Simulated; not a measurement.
```xyz
11

C    -1.6121    0.1356   -0.2427
C    -0.6127   -0.6013   -0.7157
Cl   -0.8863   -1.7963   -1.9203
C     0.8103   -0.4713   -0.2630
C     1.1125    0.5602    0.7923
O     1.6715   -1.1694   -0.7316
H    -2.6265    0.0105   -0.5975
H    -1.4291    0.8852    0.5158
H     2.1782    0.5251    1.0078
H     0.8443    1.5616    0.4480
H     0.5499    0.3603    1.7069
```

Total charge 0; spin multiplicity 1.

List the B3LYP/def2-TZVPP orbital energies in eV (the Gaussian-basis code of the program). (Best estimate.)

Computed: Occupied: -2762.81, -520.59, -279.75, -279.00, -277.77, -277.30, -257.52, -196.61, -196.38, -196.36, -29.03, -24.27, -21.60, -20.27, -17.57, -14.60, -13.78, -13.28, -12.74, -11.90, -11.48, -11.11, -10.87, -9.86, -8.67, -7.66, -7.50. Lowest empty: -2.20, 0.62, 0.90, 0.90, 2.04, 2.51, 2.66, 2.88.

B3LYP here is the variant with VWN-RPA as its local correlation; programs differ in this.
